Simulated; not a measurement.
Input file:

```yaml
crystal:
  periodic: [false, false, false]
  atoms:
    - {symbol: B, position_ang: [0.000000, -0.209685, 1.582600]}
    - {symbol: Mg, position_ang: [0.000000, 0.025351, -0.801463]}
    - {symbol: H, position_ang: [0.000000, 1.637736, 2.351389]}
basis:
  gaussian: {orbitals: def2-mTZVP}
magnetization: {spin_polarized: true, initial_magnetization: 0}
correlation: {method: ccsd_t, electrons: valence}
scf: {omitted_lower_state_checks: [cluster_reference]}
```

```sh
$ dft run in.yaml --threads 1 --pin off --events-out ev --progress --plain --max-ram 2393MiB
```

The program prints:

```
these checks for a lower state are left out or cut short: cluster_reference
356 factors; integrals over basis functions are off by at most 2.9e-4 eV
mean field evaluation 1: about -6112.0152 eV, gradient 6.7e0 eV
mean field evaluation 2: about -6112.0161 eV, gradient 6.7e0 eV
mean field evaluation 4: about -6112.8199 eV, gradient 9.2e-1 eV
mean field evaluation 8: about -6112.8434 eV, gradient 3.0e-4 eV
mean field evaluation 16: about -6112.9181 eV, gradient 7.3e-1 eV
mean field evaluation 32: about -6113.6132 eV, gradient 1.1e0 eV
mean field evaluation 64: about -6113.6535 eV, gradient 3.8e-4 eV
mean field evaluation 96: about -6113.6535 eV, gradient 5.4e-6 eV
mean field evaluation 128: about -6106.3070 eV, gradient 7.4e0 eV
mean field evaluation 160: about -6113.6534 eV, gradient 1.1e-1 eV
mean field -6113.65353523 eV, -224.6726234366 hartree, gradient 8.5e-6 eV, S^2 1.148881; 13 other end points of the search recorded, 0 dependent functions left out
2 core orbitals not correlated: weight in the atoms' cores, before any rotation towards them, 1.000 or more for the frozen orbitals, at most 0.000 for the correlated occupied ones
reference -6113.65353523 eV, -224.6726234366 hartree; 7, 7 occupied and 27, 27 virtual orbitals, 356 factors
second order -3.58116350 eV of doubles, -0.00000000 eV of singles
cycle   1  -4.00107573 eV  change   -4.2e-1 eV  update   8.7e-2
cycle   2  -4.36105158 eV  change   -3.6e-1 eV  update   5.9e-2
cycle   3  -4.53024530 eV  change   -1.7e-1 eV  update   4.3e-2
cycle   4  -4.66047193 eV  change   -1.3e-1 eV  update   2.8e-2
cycle   5  -4.71995200 eV  change   -5.9e-2 eV  update   1.7e-2
cycle   6  -4.73636128 eV  change   -1.6e-2 eV  update   1.2e-2
cycle   7  -4.76140404 eV  change   -2.5e-2 eV  update   9.2e-3
cycle   8  -4.77840761 eV  change   -1.7e-2 eV  update   6.4e-3
cycle   9  -4.78305174 eV  change   -4.6e-3 eV  update   3.9e-3
cycle  10  -4.78807515 eV  change   -5.0e-3 eV  update   1.9e-3
cycle  11  -4.78744570 eV  change    6.3e-4 eV  update   9.7e-4
cycle  12  -4.78736103 eV  change    8.5e-5 eV  update   4.4e-4
cycle  13  -4.78742091 eV  change   -6.0e-5 eV  update   2.1e-4
cycle  14  -4.78752550 eV  change   -1.0e-4 eV  update   9.9e-5
cycle  15  -4.78758376 eV  change   -5.8e-5 eV  update   5.3e-5
cycle  16  -4.78757520 eV  change    8.6e-6 eV  update   3.0e-5
cycle  17  -4.78756020 eV  change    1.5e-5 eV  update   1.6e-5
cycle  18  -4.78754149 eV  change    1.9e-5 eV  update   8.2e-6
cycle  19  -4.78752978 eV  change    1.2e-5 eV  update   5.0e-6
perturbative correction -0.20722151 eV, -0.0076152502 hartree
WARN: the results are in doubt because among natural orbitals full CI differs from the method by -0.095 eV
Total energy: -6118.64828652 eV, -224.8561771609 hartree
In doubt: among natural orbitals full CI differs from the method by -0.095 eV
Checks for a lower state left out: cluster_reference
```

The T1 diagnostic is 0.080.

Ran on 1 thread of Intel Xeon, shared host: 2.2 s wall, 0.17 GiB peak host memory.
